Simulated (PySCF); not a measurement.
# H2NO···C3H3: magnetic exchange, part 2 of 2

PySCF 2.14.0. Atoms count from 0. The steps go on from the part before.

## Step 7: Magnetic exchange (C₃H₅NO (+2) (triplet)): HF/def2-SVP, other SCF options

The job: settings as JSON, then the geometry in Å.

```
{"job": {"kind": "bs", "xc": "HF", "basis": "def2-SVP", "rks": true, "scf": {"max_cycle": 53}}, "charge": 2, "high_spin_multiplicity": 3, "spin_sites": [[[0, 1, 2, 3], 1], [[4, 5, 6, 7, 8, 9], 1]]}
N     -0.812300     0.000000    -1.560100
O     -2.084100    -0.000200    -1.679300
H     -0.315200     0.878100    -1.686600
H     -0.314600    -0.877800    -1.686600
C      0.587700     0.000000     0.027500
C      0.587300    -0.000600     1.379400
C      0.587800    -0.000100     2.598700
H      0.587800     0.925200    -0.519700
H      0.587800    -0.924800    -0.520200
H      0.587900     0.000200     3.647000
```

Method: HF/def2-SVP high-spin, broken-symmetry and restricted single points, gas phase.

Log:

```text
high-spin state, multiplicity 3
final grid: 82688 points
cycle   1  E = -244.1339455384  dE =  2.072e+00  |g| = 7.503e-01  |ddm| = 2.263e+00
cycle   2  E = -244.1117891342  dE =  2.216e-02  |g| = 9.008e-01  |ddm| = 1.269e+00
cycle   3  E = -244.4702077789  dE = -3.584e-01  |g| = 2.071e-01  |ddm| = 7.801e-01
cycle   4  E = -244.5064452314  dE = -3.624e-02  |g| = 8.933e-02  |ddm| = 2.511e-01
cycle   5  E = -244.5268750739  dE = -2.043e-02  |g| = 7.183e-02  |ddm| = 1.751e-01
cycle   6  E = -244.5453879176  dE = -1.851e-02  |g| = 6.543e-02  |ddm| = 1.887e-01
cycle   7  E = -244.5581037553  dE = -1.272e-02  |g| = 5.215e-02  |ddm| = 1.470e-01
cycle   8  E = -244.5737192618  dE = -1.562e-02  |g| = 2.754e-02  |ddm| = 3.225e-01
cycle   9  E = -244.5741530228  dE = -4.338e-04  |g| = 1.201e-02  |ddm| = 3.528e-02
cycle  10  E = -244.5745866626  dE = -4.336e-04  |g| = 4.798e-03  |ddm| = 4.474e-02
cycle  11  E = -244.5746334533  dE = -4.679e-05  |g| = 2.403e-03  |ddm| = 1.556e-02
cycle  12  E = -244.5746456034  dE = -1.215e-05  |g| = 1.163e-03  |ddm| = 7.173e-03
cycle  13  E = -244.5746500296  dE = -4.426e-06  |g| = 6.717e-04  |ddm| = 5.562e-03
cycle  14  E = -244.5746510191  dE = -9.895e-07  |g| = 3.556e-04  |ddm| = 1.670e-03
cycle  15  E = -244.5746513058  dE = -2.867e-07  |g| = 2.799e-04  |ddm| = 1.634e-03
cycle  16  E = -244.5746515039  dE = -1.981e-07  |g| = 1.066e-04  |ddm| = 1.025e-03
cycle  17  E = -244.5746515393  dE = -3.539e-08  |g| = 5.447e-05  |ddm| = 3.834e-04
cycle  18  E = -244.5746515473  dE = -8.030e-09  |g| = 2.550e-05  |ddm| = 2.070e-04
converged SCF energy = -244.5746515473

broken-symmetry state, M_S = 0, start: spins of the second site flipped
final grid: 82688 points
cycle   1  E = -244.5286332277  dE = -3.114e-02  |g| = 7.556e-02  |ddm| = 2.198e-01
cycle   2  E = -244.5399382574  dE = -1.131e-02  |g| = 5.973e-02  |ddm| = 1.234e-01
cycle   3  E = -244.5503253228  dE = -1.039e-02  |g| = 5.248e-02  |ddm| = 1.234e-01
cycle   4  E = -244.5586063484  dE = -8.281e-03  |g| = 4.621e-02  |ddm| = 1.030e-01
cycle   5  E = -244.5704172976  dE = -1.181e-02  |g| = 2.489e-02  |ddm| = 2.029e-01
cycle   6  E = -244.5723498165  dE = -1.933e-03  |g| = 8.885e-03  |ddm| = 1.126e-01
cycle   7  E = -244.5723162148  dE =  3.360e-05  |g| = 7.177e-03  |ddm| = 3.618e-02
cycle   8  E = -244.5724921668  dE = -1.760e-04  |g| = 2.786e-03  |ddm| = 3.572e-02
cycle   9  E = -244.5725083189  dE = -1.615e-05  |g| = 1.770e-03  |ddm| = 7.690e-03
cycle  10  E = -244.5725172234  dE = -8.905e-06  |g| = 7.523e-04  |ddm| = 5.266e-03
cycle  11  E = -244.5725190497  dE = -1.826e-06  |g| = 5.093e-04  |ddm| = 3.294e-03
cycle  12  E = -244.5725198855  dE = -8.358e-07  |g| = 2.132e-04  |ddm| = 1.937e-03
cycle  13  E = -244.5725200213  dE = -1.358e-07  |g| = 9.079e-05  |ddm| = 8.639e-04
cycle  14  E = -244.5725200438  dE = -2.244e-08  |g| = 2.992e-05  |ddm| = 3.809e-04
cycle  15  E = -244.5725200454  dE = -1.644e-09  |g| = 1.349e-05  |ddm| = 8.979e-05
converged SCF energy = -244.5725200454

<S^2> high spin = 2.6586, broken symmetry = 1.6663
E(HS) - E(BS) = -467.81 cm-1
J_noodleman = 467.81 cm-1
J_unprojected = 233.91 cm-1
J_yamaguchi = 471.47 cm-1

restricted closed-shell singlet
final grid: 82688 points
cycle   1  E = -244.5105588349  dE = -7.511e-02  |g| = 3.945e-01  |ddm| = 8.541e-01
cycle   2  E = -244.5335256988  dE = -2.297e-02  |g| = 2.686e-01  |ddm| = 5.736e-01
cycle   3  E = -244.5530672853  dE = -1.954e-02  |g| = 3.488e-02  |ddm| = 2.391e-01
cycle   4  E = -244.5536561134  dE = -5.888e-04  |g| = 1.547e-02  |ddm| = 4.481e-02
cycle   5  E = -244.5539270523  dE = -2.709e-04  |g| = 6.332e-03  |ddm| = 3.776e-02
cycle   6  E = -244.5539919707  dE = -6.492e-05  |g| = 3.346e-03  |ddm| = 1.780e-02
cycle   7  E = -244.5540067202  dE = -1.475e-05  |g| = 1.074e-03  |ddm| = 1.016e-02
cycle   8  E = -244.5540077878  dE = -1.068e-06  |g| = 6.298e-04  |ddm| = 2.691e-03
cycle   9  E = -244.5540080228  dE = -2.350e-07  |g| = 2.467e-04  |ddm| = 1.188e-03
cycle  10  E = -244.5540080615  dE = -3.869e-08  |g| = 9.403e-05  |ddm| = 5.134e-04
cycle  11  E = -244.5540080692  dE = -7.713e-09  |g| = 4.208e-05  |ddm| = 2.394e-04
converged SCF energy = -244.5540080692
```

It took 2.1 s on 1 thread of AMD EPYC 9B14, shared host; peak memory 0.35 GiB.

What is wrong: the input is at fault (wrong charge), so its values are no properties of the molecule.

## Step 8: Spin gaps side by side

J for H = −2J S1·S2; the gap is low spin less high spin (projected; unprojected where the broken-symmetry state collapsed; or NEVPT2):

```
step                                level  geometry  J (cm⁻¹)  gap (kcal/mol)   time
   2  CASSCF and SC-NEVPT2/def2-SVP (2,2)       one     -3396           -19.4  2.2 s
   3                          HF/def2-SVP       one     -1912           -12.1  1.3 s
   4                   CAM-B3LYP/def2-SVP       one     -3316           -19.3  6.6 s
   5  CASSCF and SC-NEVPT2/def2-SVP (4,4)       one     -3012           -17.2  0.6 s
   6                     HF/def2-SVP, X2C       one     -1907           -12.1  2.3 s
```

CASSCF times leave out a start SCF that an earlier step had already made.

## Step 9: What came out

This closing draws on all 2 parts.

```
                                                                 quantity                                                                         value
                 J (CASSCF) (step 2, CASSCF and SC-NEVPT2/def2-SVP (2,2))                                                                    -2489 cm⁻¹
                 J (NEVPT2) (step 2, CASSCF and SC-NEVPT2/def2-SVP (2,2))                                                                    -3396 cm⁻¹
low less high spin (NEVPT2) (step 2, CASSCF and SC-NEVPT2/def2-SVP (2,2))                                                                -19.4 kcal/mol
         diradical index y0 (step 2, CASSCF and SC-NEVPT2/def2-SVP (2,2))                                                                          0.49
                                                                        J  -3396 (CASSCF and SC-NEVPT2/def2-SVP (2,2)) to -1907 cm⁻¹ (HF/def2-SVP, X2C)
                                                                     runs                                            0 failed, 1 ended on unsound input
```

**Reading.** In steps 3, 6 the high-spin state is spin-contaminated, so J is rough. The levels with a meaningful J put the low-spin state lower (antiferromagnetic coupling), from -3396 to -1907 cm⁻¹.
